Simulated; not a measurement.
Input file:

```yaml
crystal:
  periodic: [false, false, false]
  atoms:
    - {symbol: Mo, position_ang: [0.001083, -0.000039, 0.001657]}
    - {symbol: H, position_ang: [0.000249, 0.414897, 1.786224]}
    - {symbol: H, position_ang: [0.048213, -0.387951, 1.743611]}
    - {symbol: H, position_ang: [-0.054563, 0.411393, -1.818027]}
    - {symbol: H, position_ang: [-0.096948, -0.434586, -1.869516]}
basis:
  gaussian: {orbitals: def2-SVP}
magnetization: {spin_polarized: true, initial_magnetization: 4}
hamiltonian: {xc: hf}
output: {forces: true, orbitals: {seedname: orbitals}}
```

```sh
$ dft run in.yaml --threads 1 --pin off --events-out ev --progress --plain --max-ram 2393MiB
```

The program prints:

```
536 factors; integrals over basis functions are off by at most 1.3e-3 eV
mean field evaluation 1: about -1895.4536 eV, gradient 1.5e1 eV
mean field evaluation 2: about -1895.5219 eV, gradient 1.5e1 eV
mean field evaluation 4: about -1897.0579 eV, gradient 2.0e0 eV
mean field evaluation 8: about -1897.0998 eV, gradient 2.2e-1 eV
mean field evaluation 16: about -1897.1024 eV, gradient 3.0e-4 eV
mean field evaluation 32: about -1895.1034 eV, gradient 1.3e0 eV
mean field evaluation 64: about -1897.0710 eV, gradient 3.3e-1 eV
mean field evaluation 96: about -1894.7299 eV, gradient 1.1e1 eV
mean field evaluation 128: about -1897.1004 eV, gradient 1.7e-1 eV
mean field evaluation 160: about -1894.7681 eV, gradient 4.4e-1 eV
mean field evaluation 192: about -1894.8720 eV, gradient 6.7e0 eV
mean field evaluation 224: about -1896.9129 eV, gradient 4.3e0 eV
mean field evaluation 256: about -1885.3954 eV, gradient 1.2e1 eV
mean field -1897.10238671 eV, -69.7172268094 hartree, gradient 4.2e-6 eV, S^2 6.038486; 2 other end points of the search recorded, 0 dependent functions left out
the calculation of the forces begins
reference -1897.10238671 eV, -69.7172268094 hartree; 11, 7 occupied and 40, 44 virtual orbitals, 536 factors
Total energy: -1897.10238671 eV, -69.7172268094 hartree
Atom 0 at     0.001083    -0.000039     0.001657 Å, force    -0.080240    -0.000805    -0.929980 eV/Å
Atom 1 at     0.000249     0.414897     1.786224 Å, force     0.031406     0.491039     0.399364 eV/Å
Atom 2 at     0.048213    -0.387951     1.743611 Å, force     0.024978    -0.591120     0.835083 eV/Å
Atom 3 at    -0.054563     0.411393    -1.818027 Å, force    -0.068255    -0.627748    -0.412050 eV/Å
Atom 4 at    -0.096948    -0.434586    -1.869516 Å, force     0.092110     0.728635     0.107584 eV/Å
Dipole moment:     0.000104    -0.000585    -0.013077 e Å
```

Forces (eV/Å):
```
Mo  -0.080 -0.001 -0.930
H    0.031  0.491  0.399
H    0.025 -0.591  0.835
H   -0.068 -0.628 -0.412
H    0.092  0.729  0.108
```

Ran on 1 thread of Intel Xeon, shared host: 5.5 s wall, 0.1 GiB peak host memory.
